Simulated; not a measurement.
Atom: hydrogen atom, H, net charge 0, doublet state.

Total electronic energies in hartree. UHF or UKS for open shells. Spin-orbit coupling is left out. No relativistic terms. CBS marks a two-point X^-3 extrapolation of the correlation energy; Hartree-Fock from the larger set (for Q and 5 zeta extrapolated as (X+1)exp(-9√X)). The bracket is a focal-point correction in the basis named.

```csv
level,program,energy (Eh)
RI-HF/cc-pVQZ,unnamed code,-0.49995
BLYP/def2-TZVPD,unnamed code,-0.49755
PBE0/def2-QZVPP,unnamed code,-0.50129
BHLYP/def2-TZVPD,unnamed code,-0.49854
B2PLYP/def2-TZVPD,unnamed code,-0.49861
MP2/STO-3G,unnamed code,-0.46658
MP2/aug-cc-pVTZ,unnamed code,-0.49982
RI-MP2/cc-pVQZ,unnamed code,-0.49995
"RI-MP2/CBS(cc-pVTZ,cc-pVQZ)",unnamed code,-0.4999
SCS-MP2/aug-cc-pVTZ,unnamed code,-0.49982
SCS-MP2/cc-pVTZ,unnamed code,-0.49981
CCSD(T)/6-31G*,unnamed code,-0.49823
CCSD(T)/def2-TZVPPD,unnamed code,-0.49981
"RI-MP2/CBS(def2-TZVPPD,def2-QZVPPD)+[CCSD(T)-MP2]/def2-TZVPPD",unnamed code,-0.5000
"CCSD(T)/CBS(cc-pVQZ,cc-pV5Z)",unnamed code,-0.5000
```

Totals of different functionals don't rank their quality; only differences between species are comparable.

The program is a first-principles code.
